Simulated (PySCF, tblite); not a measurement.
## A complex of sulfur difluoride and fluoromethane

A gas-phase complex of sulfur difluoride and fluoromethane; neutral, singlet. The structure comes from a short search (4 tight-binding starts) and was relaxed by PBE0-D3(BJ)/def2-SVP; another way of binding may lie lower. No frequency run checks that it is a minimum.

Parts: 1 = sulfur difluoride (FSF), atoms 1–3; 2 = fluoromethane (CF), atoms 4–8.

```
atom  part   x (Å)   y (Å)   z (Å)
  F1     1  -1.056  -0.712  -0.318
  S2     1  -0.446   0.674   0.255
  F3     1   1.122   0.274   0.153
  C4     2   1.919   2.690   1.821
  F5     2   0.703   2.834   1.192
  H6     2   2.524   1.952   1.276
  H7     2   1.755   2.344   2.853
  H8     2   2.431   3.664   1.833
```

Contacts between parts, classed by geometry: F1–S2···F5 2.620 Å (chalcogen bond, 176°).

Interaction energies are complex less parts, with the parts frozen as they stand in it; counterpoise-corrected, in kcal/mol (PySCF).

Task: How strongly do the parts interact, level by level?

Result: 
```
                level  interaction  superposition error removed
PBE0-D3(BJ)/def2-TZVP        -2.89                        -0.57
     PBE-D4/def2-TZVP        -2.88                        -0.73
```

Task: What holds them together? Decompose the PBE0-D3(BJ)/def2-TZVP energy: frozen parts, their antisymmetrised product, then relaxation.

Result: electrostatic -6.0, Pauli repulsion +6.9, orbital relaxation -3.5, dispersion correction -0.9 kcal/mol, which sum to the value before the counterpoise correction; the Pauli term holds the exchange-correlation of the frozen density too. Of the attraction, 58 % is electrostatic, 33 % is orbital relaxation, 9 % is dispersion correction.

The parts were also relaxed and run alone, at the levels used for the complex: shieldings by PBE0/pcSseg-1; core levels by delta-SCF with SCAN, pcX-2 on the ionised atom and pcseg-1 elsewhere, spin-free X2C (2p3/2 is the spin-free 2p value less a third of a first-order spin-orbit splitting).

Task: How do these values change when the complex forms?

Result: 
```json
{"property": "F1–S2 bond (Å)", "alone": "1.612", "in the complex": "1.619", "change": "+0.007"}
{"property": "shielding of S2 (ppm)", "alone": "-913.7", "in the complex": "-885.8", "change": "+27.9"}
{"property": "shielding of F5 (ppm)", "alone": "461.9", "in the complex": "464.6", "change": "+2.7"}
{"property": "shielding of F1 (ppm)", "alone": "360.2", "in the complex": "332.9", "change": "-27.2"}
{"property": "S2 2p3/2 core level (eV)", "alone": "174.09", "in the complex": "173.40", "change": "-0.70"}
{"property": "F5 1s core level (eV)", "alone": "692.90", "in the complex": "693.22", "change": "+0.32"}
```

The 4 runs behind this took 91 s in all, one thread each of Intel Xeon on a shared host, launched as `OMP_NUM_THREADS=1 python cluster_run.py task.json out`.
